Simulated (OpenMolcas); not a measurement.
# SiS (SMILES [Si-]#[S+]): a chain of runs, part 2 of 2

OpenMolcas 26.06. The steps go on from the part before.

## (5) The energy at SC-NEVPT2(4,4)/STO-3G (run 4)

step4.inp reads:

```
&GATEWAY
 BASLIB
 $CurrDir
 COORD
 2
 angstrom
 Si       0.000000       0.000000      -0.482379
 S        0.000000       0.000000       1.929321
 BASIS
 STO-3G
 GROUP
 NoSym

&SEWARD

&RASSCF
 FILEORB
 $CurrDir/step2.RasOrb
 SPIN
 1
 NACTEL
 4 0 0
 INACTIVE
 13
 RAS2
 4
 ORBLISTING
 Nothing
 ORBAPPEAR
 Compact

&CASPT2
 SC-NEVPT2
 FROZEN
 10
```

The basis set STO-3G is read from a file made from the Basis Set Exchange's data (not shown).

Launch:

```console
$ export MOLCAS_MEM=1860
$ pymolcas step4.inp > step4.log
```

What it wrote, shortened:

```text
--- Start Module: gateway ---
[...]
--- Stop Module: gateway /rc=_RC_ALL_IS_WELL_ ---
[...]
      Basis functions           18
[...]
--- Start Module: rasscf ---
[...]
      Number of active orbitals                  4
[...]
      Spin quantum number                      0.0
[...]
      Active orbitals                            4
[...]
      Number of CSFs                            20
[...]
      Number of root(s) required                 1
[...]
      Convergence after  4 iterations
[...]
      printout of CI-coefficients larger than  0.05 for root  1
      energy=    -678.710610
      conf/sym  1111     Coeff  Weight
             1  2200  -0.88199 0.77790
             6  2020   0.40595 0.16479
            10  udud   0.15639 0.02446
            14  0202   0.13005 0.01691
            15  uudd   0.05897 0.00348
            20  0022  -0.09548 0.00912
      Natural orbitals and occupation numbers for root  1
      sym 1:   1.916868   1.619582   0.380536   0.083013
      ************************************************************************************************************************
      *                                                    Final results                                                     *
[...]
::    RASSCF root number  1 Total energy:   -678.71060999
[...]
      Total electronic charge=   30.000000
      Total            charge=   -0.000000
[...]
      Dipole Moment (debye):
      Origin of the operator (angstrom)=    0.0000    0.0000    0.8038
                   X=  6.9001E-06               Y=  2.3243E-05               Z= -1.9843E+00           Total=  1.9843E+00
      Quadrupole Moment (debye*angstrom):
[...]
--- Stop Module: rasscf /rc=_RC_ALL_IS_WELL_ ---
--- Start Module: caspt2 ---
[...]
 ###    WARNING: User changed nr of frozen orbitals.                         ###
 ###############################################################################
[...]
      E2 (Variational):          -0.0164609177
[...]
      E2 (Variational):          -0.0162521028
      Total energy:            -678.7268620884
[...]
      Reference weight:           0.98616
[...]
::    SC-NEVPT2 Root  1     Total energy:   -678.72686209
[...]
--- Stop Module: caspt2 /rc=_RC_ALL_IS_WELL_ ---
[...]
```

Run time: 1.4 s. Hardware: 1 thread of Arm Neoverse V2, shared host; peak memory 0.37 GiB.

## (6) A single-point energy at MRCI(4,4)/STO-3G (run 5)

step5.input reads:

```
* SSi MRCI

&GATEWAY
  BasLib=$CurrDir
  Coord
  2
  angstrom
  Si       0.000000       0.000000      -0.482379
  S        0.000000       0.000000       1.929321
  Basis=STO-3G
  Group=NoSym

&SEWARD

&RASSCF
  FileOrb=$CurrDir/step2.RasOrb
  Spin=1
  Nactel=4 0 0
  Inactive=13
  Ras2=4
  OrbListing=Nothing
  OrbAppear=Compact

&MOTRA
  LumOrb
  Frozen=10

&GUGA
  Electrons=10
  Spin=1
  Inactive=3
  Active=4
  CIAll=1

&MRCI
  SDCI
```

The basis set STO-3G is read from a file made from the Basis Set Exchange's data (not shown).

Launch:

```console
$ export MOLCAS_MEM=1860
$ pymolcas step5.input > step5.log
```

What it wrote, shortened:

```text
--- Start Module: gateway ---
[...]
--- Stop Module: gateway /rc=_RC_ALL_IS_WELL_ ---
[...]
      Basis functions           18
[...]
      Number of active orbitals                  4
[...]
      Spin quantum number                      0.0
[...]
      Active orbitals                            4
[...]
      Number of CSFs                            20
[...]
      Number of root(s) required                 1
[...]
      Convergence after  4 iterations
[...]
      printout of CI-coefficients larger than  0.05 for root  1
      energy=    -678.710610
      conf/sym  1111     Coeff  Weight
             1  2200  -0.88199 0.77790
             6  2020   0.40595 0.16479
            10  udud   0.15639 0.02446
            14  0202   0.13005 0.01691
            15  uudd   0.05897 0.00348
            20  0022  -0.09548 0.00912
      Natural orbitals and occupation numbers for root  1
      sym 1:   1.916868   1.619582   0.380536   0.083013
      ************************************************************************************************************************
      *                                                    Final results                                                     *
[...]
::    RASSCF root number  1 Total energy:   -678.71060999
[...]
      Dipole Moment (debye):
      Origin of the operator (angstrom)=    0.0000    0.0000    0.8038
                   X=  6.9001E-06               Y=  2.3243E-05               Z= -1.9843E+00           Total=  1.9843E+00
      Quadrupole Moment (debye*angstrom):
[...]
      *** WARNING: Default frozen orbitals is overwritten by user input.
      *** Default values:   7
[...]
--- Start Module: guga ---
[...]
--- Stop Module: guga /rc=_RC_ALL_IS_WELL_ ---
--- Start Module: mrci ---
[...]
       (But an ACPF correction will be computed)
       USE THE DEFAULT ACPF G-VALUE GFAC=  0.20000000000000001
[...]
                      CI ENERGY:  -678.75520513
[...]
                ACPF CORRECTION:    -0.01275991
[...]
      Total electronic charge=   30.000000
      Total            charge=   -0.000000
[...]
     ACPF CORRECTION:     -0.01275991
[...]
  CI State   1     Total energy:   -678.75520513     QDav:     -0.01717871     QACPF:     -0.01275991
[...]
--- Stop Module: mrci /rc=_RC_ALL_IS_WELL_ ---
[...]
```

Run time: 1.6 s. Hardware: 1 thread of Arm Neoverse V2, shared host; peak memory 0.37 GiB.

## (7) What came out

This closing draws on all 2 parts.

```
                                                    quantity                value
                             run 1, UHF/STO-3G: total energy        -678.67094 Eh
                            run 1, UHF/STO-3G: dipole moment               2.00 D
                              run 1, UHF/STO-3G: HOMO energy             -4.84 eV
                              run 1, UHF/STO-3G: LUMO energy              5.80 eV
                            run 1, UHF/STO-3G: HOMO–LUMO gap             10.63 eV
                                     run 1, UHF/STO-3G: ⟨S²⟩                1.010
                     run 2, CASSCF(4,4)/STO-3G: total energy        -678.71061 Eh
   run 2, CASSCF(4,4)/STO-3G: dipole moment (CASSCF density)               1.98 D
                  run 4, SC-NEVPT2(4,4)/STO-3G: total energy        -678.72686 Eh
run 4, SC-NEVPT2(4,4)/STO-3G: dipole moment (CASSCF density)               1.98 D
                       run 5, MRCI(4,4)/STO-3G: total energy        -678.75521 Eh
     run 5, MRCI(4,4)/STO-3G: dipole moment (CASSCF density)               1.98 D
                                   run 3, CASPT2(4,4)/STO-3G  no result (crashed)
```

What this shows: ⟨S²⟩ (run 1, UHF/STO-3G) is 1.01 where a pure singlet has 0.00: the reference is spin-contaminated. 1 of the 5 runs did not end normally.
